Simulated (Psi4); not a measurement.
# S2F2 (Thio-thionyl fluoride) at CAM-B3LYP/cc-pVTZ (sweep point 3)

Aim: the vertical electron affinity of S2F2 (Thio-thionyl fluoride) at CAM-B3LYP/cc-pVTZ (sweep point 3), from 2 runs. 

The calculation is run with Psi4 1.11.

### Step 1. Starting point

S2F2: 4 atoms, total charge 0, spin state singlet. As SMILES, `FS(F)=S`. The coordinates come from a GFN2-xTB relaxation.

Bond lengths: F1–S2 1.681 Å, S2–F3 1.682 Å, S2–S4 1.873 Å. Angles: F1–S2–F3 90.0°, F1–S2–S4 108.4°, F3–S2–S4 108.4°.

### Step 2. The energy at CAM-B3LYP/cc-pVTZ (sweep point 3)

Contents of input.inp:

```
memory 1600 MB

molecule {
  0 1
  F      1.44868294     0.64560603     2.33776129
  S     -0.97266093    -0.13836575     0.43658343
  F      0.62933549    -2.69951156    -0.55098745
  S     -1.10537640     2.19225238    -2.22335727
  units au
  symmetry c1
}

set {
  basis                cc-pVTZ
  puream               true
  scf_type             pk
  dft_radial_points    99
  dft_spherical_points 590
}

E, wfn = energy('cam-b3lyp', return_wfn=True)
```

The run is started by

```
$ psi4 input.inp input.out -n 1
```

input.out, shortened:

```text
[...]
  Running in c1 symmetry.
[...]
  Nuclear repulsion =  233.814951940425146
[...]
  Multiplicity = 1
[...]
  Nalpha       = 25
  Nbeta        = 25
[...]
    Number of basis functions: 128
[...]
   @RKS iter   1:  -995.99761359591446   -1.35947e-01   4.65674e-03 ADIIS/DIIS
[...]
   @RKS iter   9:  -996.12074248860722   -3.48066e-08   3.31512e-07 DIIS
[...]
    Orbital Energies [Eh]
    ---------------------
    Doubly Occupied:
       1A    -89.192431     2A    -88.999649     3A    -24.787564
       4A    -24.787314     5A     -8.221044     6A     -8.052910
       7A     -6.187078     8A     -6.186008     9A     -6.177619
      10A     -6.018423    11A     -6.012973    12A     -6.010285
      13A     -1.325452    14A     -1.281458    15A     -0.956491
      16A     -0.754373    17A     -0.628299    18A     -0.598202
      19A     -0.573599    20A     -0.527797    21A     -0.521244
      22A     -0.498626    23A     -0.436487    24A     -0.378776
      25A     -0.354712
[...]
  @RKS Final Energy:  -996.12074248860722
   => Energetics <=
    Nuclear Repulsion Energy =            233.8149519404251464
    One-Electron Energy =               -1842.9983268339492497
    Two-Electron Energy =                 667.9445209196318274
    DFT Exchange-Correlation Energy =     -54.8818885147148521
    Empirical Dispersion Energy =           0.0000000000000000
    VV10 Nonlocal Energy =                  0.0000000000000000
    Total Energy =                       -996.1207424886072204
[...]
 Multipole Moments:
 ------------------------------------------------------------------------------------
     Multipole            Electronic (a.u.)      Nuclear  (a.u.)        Total (a.u.)
 ------------------------------------------------------------------------------------
 L = 1.  Multiply by 2.5417464519 to convert [e a0] to [Debye]
 Dipole X            :          0.7231085           -1.3230281           -0.5999197
 Dipole Y            :         -1.1605626            1.3076640            0.1471014
 Dipole Z            :          1.1395661           -1.1375940            0.0019721
 Magnitude           :                                                    0.6176944
[...]
```

Wall time 40 s (1 thread of Intel Xeon Platinum 8488C (Sapphire Rapids), shared host); peak memory 1.3 GiB.

### Step 3. The doublet anion at the same level

Contents of input.in:

```
memory 1.6 GB

molecule system {
  -1 2
  F      1.44868294     0.64560603     2.33776129
  S     -0.97266093    -0.13836575     0.43658343
  F      0.62933549    -2.69951156    -0.55098745
  S     -1.10537640     2.19225238    -2.22335727
  units bohr
  symmetry c1
}

set globals {
  basis                cc-pVTZ
  reference            uks
  puream               true
  scf_type             pk
  dft_radial_points    99
  dft_spherical_points 590
  maxiter              150
}

energy("cam-b3lyp")
```

The run is started by

```
$ psi4 input.in input.out -n 1
```

input.out, shortened:

```text
[...]
  Running in c1 symmetry.
[...]
  Nuclear repulsion =  233.814951940425146
[...]
  Multiplicity = 2
[...]
  Nalpha       = 26
  Nbeta        = 25
[...]
    Number of basis functions: 128
[...]
   @UKS iter   1:  -996.00533718377540   -1.43671e-01   4.91503e-03 DIIS/ADIIS
[...]
   @UKS iter  10:  -996.14034810487988   -3.31908e-08   7.72451e-07 DIIS
[...]
   @S^2 Observed:                7.555478818E-01
[...]
    Orbital Energies [Eh]
    ---------------------
    Alpha Occupied:
       1A    -88.876665     2A    -88.727868     3A    -24.527826
       4A    -24.527432     5A     -7.913293     6A     -7.783644
       7A     -5.879231     8A     -5.877840     9A     -5.870945
      10A     -5.749272    11A     -5.742614    12A     -5.742305
      13A     -1.077516    14A     -1.036290    15A     -0.695420
      16A     -0.502607    17A     -0.390626    18A     -0.350616
      19A     -0.327952    20A     -0.288762    21A     -0.279624
      22A     -0.256920    23A     -0.183608    24A     -0.146105
      25A     -0.109786    26A      0.020476
    Alpha Virtual:
[...]
  @UKS Final Energy:  -996.14034810487988
   => Energetics <=
    Nuclear Repulsion Energy =            233.8149519404251464
    One-Electron Energy =               -1856.3084170068270851
    Two-Electron Energy =                 681.4789351789279408
    DFT Exchange-Correlation Energy =     -55.1258182174057723
    Empirical Dispersion Energy =           0.0000000000000000
    VV10 Nonlocal Energy =                  0.0000000000000000
    Total Energy =                       -996.1403481048798767
[...]
 Multipole Moments:
 ------------------------------------------------------------------------------------
     Multipole            Electronic (a.u.)      Nuclear  (a.u.)        Total (a.u.)
 ------------------------------------------------------------------------------------
 L = 1.  Multiply by 2.5417464519 to convert [e a0] to [Debye]
 Dipole X            :          1.2338419           -1.3230281           -0.0891862
 Dipole Y            :         -1.6062958            1.3076640           -0.2986318
 Dipole Z            :          1.5111964           -1.1375940            0.3736024
 Magnitude           :                                                    0.4865325
[...]
```

Wall time 52 s (1 thread of Intel Xeon Platinum 8488C (Sapphire Rapids), shared host); peak memory 1.3 GiB.

### Step 4. Summary of results

At CAM-B3LYP/cc-pVTZ (sweep point 3):

| quantity | value |
| --- | --- |
| singlet S2F2: total energy | -996.12074 Eh |
| singlet S2F2: dipole moment | 1.57 D |
| singlet S2F2: HOMO energy | -9.65 eV |
| singlet S2F2: LUMO energy | -1.60 eV |
| singlet S2F2: HOMO–LUMO gap | 8.05 eV |
| doublet anion: total energy | -996.14035 Eh |
| doublet anion: HOMO energy (highest over α and β) | 0.56 eV |
| doublet anion: LUMO energy (lowest over α and β) | 6.23 eV |
| doublet anion: ⟨S²⟩ | 0.756 |
| vertical electron affinity (to the doublet anion) | 0.533 eV |

In words: At fixed nuclei the extra electron is bound by 0.53 eV (51.5 kJ/mol). The basis has no diffuse functions, so the error can be as large as this value. The HOMO (doublet anion) lies at positive energy, 0.56 eV; only total energies tell whether the electron is bound.
